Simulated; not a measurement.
Input for the program: U-PBE/cc-pV(T+d)Z on SiO, a point of a bond scan (R = 1.513 Å). Files ending in .json are basis or fitting sets from the Basis Set Exchange.

Input:
```yaml
crystal:
  periodic: [false, false, false]
  atoms:
    - {symbol: Si, position_ang: [-0.00000000, -0.00000000, -0.55023826]}
    - {symbol: O, position_ang: [0.00000000, 0.00000000, 0.96291696]}
basis:
  gaussian:
    orbitals: cc-pV_T+d_Z.json
hamiltonian:
  xc: {name: PBE}
magnetization: {spin_polarized: true, initial_magnetization: 0}
```

It printed:

```
WARN dft: RAYON_NUM_THREADS=1 ignored (pool sized by the plan → 1); use --threads N
Functional definition: PBE
integrals: 0.01 GiB planned
465 factors; their error is unknown
mean field: 0.15 GiB planned
mean field evaluation 1: about -9909.4245 eV, gradient 5.3e1 eV
mean field evaluation 2: about -9739.1563 eV, gradient 1.4e2 eV
mean field evaluation 4: about -9919.5078 eV, gradient 7.0e0 eV
mean field evaluation 8: about -9919.7711 eV, gradient 1.4e-1 eV
mean field evaluation 16: about -9919.7586 eV, gradient 5.0e-6 eV
mean field -9919.75859540 eV, -364.5444045269 hartree, gradient 4.9e-6 eV, S^2 0.000000; 0 other end points of the search recorded, 0 dependent functions left out
reference -9919.75861767 eV, -364.5444053453 hartree; 11, 11 occupied and 58, 58 virtual orbitals, 465 factors
Total energy: -9919.75861767 eV, -364.5444053453 hartree
```

The run converged.

Cost: around 0.4 core-seconds (rough).
